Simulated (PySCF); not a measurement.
The first ionisation energy along group 16

All values are computed (PySCF 2.14, energy differences of UHF-based or UKS calculations, no spin-orbit coupling). Values in eV. The last column holds reference values (NIST; (s) semi-empirical, (t) theoretical, else measured). Unmarked ones compare directly (S terms, centres of terms, or small fine structure); those marked * lie between the lowest fine-structure levels and include a spin-orbit shift.

```tsv
element	configurations	UHF	MP2 (valence)	SCS-MP2 (valence)	LDA	PBE0	r2SCAN	reference
O (aug-cc-pVQZ, non-relativistic)	[He] 2s2 2p4 → [He] 2s2 2p3	12.025	13.434	13.562	14.003	13.850	13.716	13.608
S (aug-cc-pV(Q+d)Z, non-relativistic)	[Ne] 3s2 3p4 → [Ne] 3s2 3p3	9.239	10.102	10.202	10.566	10.406	10.378	10.336
Se (aug-cc-pVQZ-PP with ECP10MDF, ECP)	[Ar] 3d10 4s2 4p4 → [Ar] 3d10 4s2 4p3	8.541	9.343	9.430	9.846	9.598	9.655	9.635
Te (aug-cc-pVQZ-PP with ECP28MDF, ECP)	[Kr] 4d10 5s2 5p4 → [Kr] 4d10 5s2 5p3	7.733	8.458	8.537	9.001	8.730	8.748	8.749
Po (aug-cc-pVQZ-PP with ECP60MDF, ECP)	[Xe] 4f14 5d10 6s2 6p4 → [Xe] 4f14 5d10 6s2 6p3	7.264	7.996	8.072	8.611	8.287	8.257	8.418 *
```

Q: Which of these methods has the smallest mean absolute error against the measured values here?

A: r2SCAN, with 0.042 eV.

| method | elements | mean error (eV) | mean absolute error (eV) | largest error (eV) |
| --- | --- | --- | --- | --- |
| UHF | 4 | -1.198 | 1.198 | -1.584 |
| MP2 (valence) | 4 | -0.248 | 0.248 | -0.292 |
| SCS-MP2 (valence) | 4 | -0.149 | 0.149 | -0.211 |
| LDA | 4 | 0.272 | 0.272 | 0.395 |
| PBE0 | 4 | 0.064 | 0.092 | 0.241 |
| r2SCAN | 4 | 0.042 | 0.042 | 0.107 |

For Po a determinant mixes LS terms or the coupling is close to jj, so these rows are model values.

Errors include the incompleteness of the basis and the frozen core.

"Valence" correlates the outer s and p shells and, in groups 3 to 12 and the f block, the outer d or f shell, open or full, or the next shell where the ion has no valence electron left; the wider scheme adds the next inner shell.
